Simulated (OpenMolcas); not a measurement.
# One shape, several levels: [HS2O2]− (SMILES O=[SH](=O)[S-])

Wanted: a comparison of 6 runs (HF/6-311G**, B97-1/MINI, PBE/6-31G, B3LYP/6-31G*, TPSS/aug-cc-pVDZ) of [HS2O2]−. 

The results are computed with OpenMolcas 26.06.

4 further runs of the same task are left out: 1 that didn't finish, 3 set aside as unsound or not needed.

## (1) Starting point

The species is [HS2O2]− (5 atoms), meant as a singlet with charge -1. As SMILES, `O=[SH](=O)[S-]`. Geometry: relaxed at GFN2-xTB.

Bond lengths: O1–S2 1.454 Å, S2–O3 1.454 Å, S2–S4 1.952 Å, S2–H5 1.445 Å. Angles: O1–S2–O3 115.7°, O1–S2–S4 114.7°, O3–S2–S4 114.7°, O1–S2–H5 102.7°, O3–S2–H5 102.7°, S4–S2–H5 103.8°.

## (2) Energy and forces at HF/6-311G(d,p) (run 1)

The input, mol.xyz:

```xyz
5

O      0.161440    -1.047240     1.089440
S      0.051440    -0.105630    -0.013650
O      0.847130    -0.418480    -1.190170
S     -1.765530     0.499090    -0.393970
H      0.705520     1.072270     0.508360
```

The input, run.input:

```
* HO2S2 Hartree-Fock

&GATEWAY
  BasLib = $CurrDir
  Coord = mol.xyz
  Basis = 6-311Gss
  Group = NoSym

&SEWARD

&SCF
  Charge = -1
  Thresholds = 1e-10 1e-07 1e-07 1e-05
  PrOrbitals = 1 2

&ALASKA
```

The basis set 6-311G** is read from a file made from the Basis Set Exchange's data (not shown).

Run with:

```sh
$ export MOLCAS_MEM=1860
$ pymolcas run.input > run.log
```

What it wrote:

```text
--- Start Module: gateway ---
[...]
--- Stop Module: gateway /rc=_RC_ALL_IS_WELL_ ---
[...]
      Basis functions           94
[...]
--- Start Module: scf ---
[...]
       Convergence after  17 Iterations
[...]
::    Total SCF energy                               -945.3773432312
[...]
      Total spin, S                                     0.0000000000
[...]
      Total electronic charge=   50.000000
      Total            charge=   -1.000000
[...]
      Dipole Moment (debye):
      Origin of the operator (angstrom)=   -0.3916   -0.1009   -0.1458
                   X=  9.9357E-01               Y=  1.7432E+00               Z=  7.7963E-01           Total=  2.1526E+00
      Center of Charge (angstrom)
[...]
--- Stop Module: scf /rc=_RC_ALL_IS_WELL_ ---
[...]
--- Start Module: alaska ---
[...]
 *              Molecular gradients               *
 **************************************************
  Irreducible representation: a
 ------------------------------------------------------------------------------------------
                              X                       Y                       Z
 ------------------------------------------------------------------------------------------
  O1                5.96994881553270E-03   -5.84640714963314E-03    1.30448218827617E-02
  S2               -5.57799416021254E-02   -2.18100357098239E-02   -2.29024130731306E-02
  O3                1.24859780036424E-02    2.49574687392951E-04   -8.93671647791194E-03
  S4                1.57694797171075E-02   -3.20344157900188E-03    3.83134197070234E-03
  H5                2.15545350658628E-02    3.06103097510997E-02    1.49629656975536E-02
 ------------------------------------------------------------------------------------------
--- Stop Module: alaska /rc=_RC_ALL_IS_WELL_ ---
[...]
```

It took 14 s on 1 thread of Intel Xeon Platinum 8259CL at 2.50GHz (Skylake/Cascade Lake), shared host; peak memory 0.52 GiB.

## (3) The energy at B97-1/MINI (RICD fitting) (run 2)

The input, job.inp:

```
* HO2S2 Kohn-Sham DFT
>>> EXPORT MOLCAS_PRINT=2

&GATEWAY
  BasLib = $CurrDir
  BasisSet
  O.MINI....
  O1 0.161440 -1.047240 1.089440 angstrom
  O3 0.847130 -0.418480 -1.190170 angstrom
  End of Basis
  BasisSet
  S.MINI....
  S2 0.051440 -0.105630 -0.013650 angstrom
  S4 -1.765530 0.499090 -0.393970 angstrom
  End of Basis
  BasisSet
  H.MINI....
  H5 0.705520 1.072270 0.508360 angstrom
  End of Basis
  RICD

&SEWARD

&SCF
  Charge = -1
  KSDFT = HYB_GGA_XC_B97_1
  PrOrbitals = 1
```

The basis set MINI is read from a file made from the Basis Set Exchange's data (not shown).

Run with:

```sh
$ export MOLCAS_MEM=1860
$ pymolcas job.inp > job.log
```

What it wrote:

```text
--- Start Module: gateway ---
[...]
--- Stop Module: gateway /rc=_RC_ALL_IS_WELL_ ---
--- Start Module: seward ---
[...]
      Basis functions           29
--- Stop Module: seward /rc=_RC_ALL_IS_WELL_ ---
--- Start Module: scf ---
[...]
       Convergence after  15 Iterations
[...]
::    Total KS-DFT energy                            -941.9121793868
[...]
      Total spin, S                                     0.0000000000
[...]
      Total electronic charge=   50.000000
      Total            charge=   -1.000000
[...]
      Dipole Moment (debye):
      Origin of the operator (angstrom)=   -0.3916   -0.1009   -0.1458
                   X=  1.2188E+00               Y=  2.8905E-01               Z=  4.4662E-01           Total=  1.3298E+00
      Center of Charge (angstrom)
[...]
--- Stop Module: scf /rc=_RC_ALL_IS_WELL_ ---
[...]
```

It took 3.6 s on 1 thread of Intel Xeon Platinum 8259CL at 2.50GHz (Skylake/Cascade Lake), shared host; peak memory 0.26 GiB.

Runs 3 to 5 aren't shown in full; the table further down has their settings and results.

## (4) Energy and gradient at TPSS/aug-cc-pVDZ (run 6)

The input, run.input:

```
&GATEWAY
  BasLib
  $CurrDir
  Coord
  5
  angstrom
  O        0.161440      -1.047240       1.089440
  S        0.051440      -0.105630      -0.013650
  O        0.847130      -0.418480      -1.190170
  S       -1.765530       0.499090      -0.393970
  H        0.705520       1.072270       0.508360
  Basis
  aug-cc-pVDZ
  Group
  NoSym

&SEWARD
  GridInput
  Grid=UltraFine
  End of Grid

&SCF
  Charge
  -1
  KSDFT
  2
  1.0 MGGA_X_TPSS
  1.0 MGGA_C_TPSS
  Thresholds
  1e-10 1e-07 1e-07 1e-05
  PrOrbitals
  1 2

&ALASKA
```

The basis set aug-cc-pVDZ is read from a file made from the Basis Set Exchange's data (not shown).

Run with:

```sh
$ export MOLCAS_MEM=1860
$ pymolcas run.input > run.log
```

What it wrote:

```text
--- Start Module: gateway ---
[...]
--- Stop Module: gateway /rc=_RC_ALL_IS_WELL_ ---
[...]
      Basis functions          109
[...]
--- Start Module: scf ---
[...]
       Convergence after  21 Iterations
[...]
::    Total KS-DFT energy                            -947.5316531282
[...]
      Total spin, S                                     0.0000000000
[...]
      Total electronic charge=   50.000000
      Total            charge=   -1.000000
[...]
      Dipole Moment (debye):
      Origin of the operator (angstrom)=   -0.3916   -0.1009   -0.1458
                   X=  7.9006E-01               Y=  1.0655E+00               Z=  5.3114E-01           Total=  1.4289E+00
      Center of Charge (angstrom)
[...]
--- Stop Module: scf /rc=_RC_ALL_IS_WELL_ ---
[...]
--- Start Module: alaska ---
[...]
 *              Molecular gradients               *
 **************************************************
  Irreducible representation: a
 ------------------------------------------------------------------------------------------
                              X                       Y                       Z
 ------------------------------------------------------------------------------------------
  O1               -2.26046556676218E-03    4.96162460456517E-02   -5.55659356840756E-02
  S2                2.11073629900671E-03   -6.61980337767929E-02   -1.77473966188124E-02
  O3               -3.77397412251455E-02    1.72155655234771E-02    6.20850954451910E-02
  S4                2.99294513234436E-02   -9.17380346780661E-03    6.45551097294028E-03
  H5                7.96001916938938E-03    8.54002567556567E-03    4.77272588458844E-03
 ------------------------------------------------------------------------------------------
--- Stop Module: alaska /rc=_RC_ALL_IS_WELL_ ---
[...]
```

Run time: 92 s. Hardware: 1 thread of Intel Xeon Platinum 8259CL at 2.50GHz (Skylake/Cascade Lake), shared host; peak memory 0.64 GiB.

## (5) All runs side by side

```
run                               level  integral approximation      task  energy (Eh)  HOMO energy (eV)  LUMO energy (eV)  HOMO–LUMO gap (eV)  wall time
  1                         HF/6-311G**                    none  gradient  -945.377343             -4.73              7.77               12.50       14 s
  2           B97-1/MINI (RICD fitting)                    RICD    energy  -941.912179             -0.37              5.64                6.01      3.6 s
  3                           PBE/6-31G                    none  gradient  -946.619199             -0.38              3.72                4.10       15 s
  4  B3LYP/6-31G* (spherical functions)                    none  gradient  -947.405562             -1.05              5.20                6.25       24 s
  5  B3LYP/6-31G* (Cartesian functions)                    none  gradient  -947.414563             -1.06              5.20                6.25       27 s
  6                    TPSS/aug-cc-pVDZ                    none  gradient  -947.531653             -0.66              2.90                3.56       92 s
```

## (6) Outcome

| quantity | value |
| --- | --- |
| run 6: total energy | -947.53165 Eh |
| run 6: HOMO energy | -0.66 eV |
| run 6: LUMO energy | 2.90 eV |
| run 6: HOMO–LUMO gap (to an unbound level, set by the basis) | 3.56 eV |
| run 6: largest force on an atom | 3.840 eV/Å |

What this shows: The HOMO–LUMO gap runs from 3.56 eV (TPSS/aug-cc-pVDZ) to 12.50 eV (HF/6-311G**). The two ends differ in method and basis. The empty levels of an anion lie above zero and hang on the basis. Totals of different functionals can't be ranked against each other. In run 2 the basis is minimal, so the values are rough. All runs together took 2.9 min, the longest 92 s.
